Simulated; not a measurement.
in.yaml

```yaml
crystal:
  periodic: [false, false, false]
  atoms:
    - {symbol: Al, position_ang: [0.000000, -0.223190, 2.288777]}
    - {symbol: C, position_ang: [0.000000, 0.756460, 0.702219]}
    - {symbol: Ga, position_ang: [0.000000, -0.070755, -1.016840]}
    - {symbol: H, position_ang: [0.000000, 1.854907, 0.702710]}
basis:
  gaussian: {orbitals: cc-pVDZ}
total_charge: 1
magnetization: {spin_polarized: true, initial_magnetization: 0}
hamiltonian: {pseudopotentials: {relativity: none}}
correlation: {method: mp2, electrons: outside_noble_gas}
output: {forces: true}
```

```sh
$ dft run in.yaml --threads 1 --pin off --events-out ev --progress --plain --max-ram 2393MiB
```

Log:

```
683 factors; integrals over basis functions are off by at most 7.9e-4 eV
mean field evaluation 1: about -59942.5200 eV, gradient 4.0e1 eV
mean field evaluation 2: about -59942.5559 eV, gradient 4.0e1 eV
mean field evaluation 4: about -59952.2488 eV, gradient 2.7e0 eV
mean field evaluation 8: about -59952.3702 eV, gradient 2.2e-1 eV
mean field evaluation 16: about -59952.6289 eV, gradient 1.6e0 eV
mean field evaluation 32: about -59953.3936 eV, gradient 3.1e-2 eV
mean field evaluation 64: about -59951.3294 eV, gradient 1.3e1 eV
mean field evaluation 96: about -59953.6657 eV, gradient 2.5e-1 eV
mean field evaluation 128: about -59953.5751 eV, gradient 7.0e-1 eV
mean field evaluation 160: about -59953.6185 eV, gradient 1.6e0 eV
mean field evaluation 192: about -59945.3547 eV, gradient 2.4e1 eV
mean field evaluation 224: about -59948.6861 eV, gradient 5.2e0 eV
mean field evaluation 256: about -59952.3725 eV, gradient 1.2e-2 eV
mean field -59953.69330721 eV, -2203.2575909671 hartree, gradient 8.3e-6 eV, S^2 0.987599; 16 other end points of the search recorded, 0 dependent functions left out
20 core orbitals not correlated: weight in the atoms' cores, before any rotation towards them, 0.996 or more for the frozen orbitals, at most 0.005 for the correlated occupied ones
reference -59953.69330721 eV, -2203.2575909671 hartree; 5, 5 occupied and 39, 39 virtual orbitals, 683 factors
second order -5.41866240 eV of doubles, -0.00000000 eV of singles
the calculation of the forces begins
Total energy: -59959.11196961 eV, -2203.4567231373 hartree
Atom 0 at     0.000000    -0.223190     2.288777 Å, force     0.000000     0.036827     0.091315 eV/Å
Atom 1 at     0.000000     0.756460     0.702219 Å, force    -0.000000    -0.624188    -0.518018 eV/Å
Atom 2 at     0.000000    -0.070755    -1.016840 Å, force     0.000000     0.263942     0.402147 eV/Å
Atom 3 at     0.000000     1.854907     0.702710 Å, force     0.000000     0.323418     0.024557 eV/Å
Dipole moment:    -0.000000    -0.300462     0.625138 e Å
```

Forces (eV/Å):
```
Al   0.000  0.037  0.091
C    0.000 -0.624 -0.518
Ga   0.000  0.264  0.402
H    0.000  0.323  0.025
```

Ran on 1 thread of AMD EPYC 7B13, shared host: 11 s wall, 0.27 GiB peak host memory.
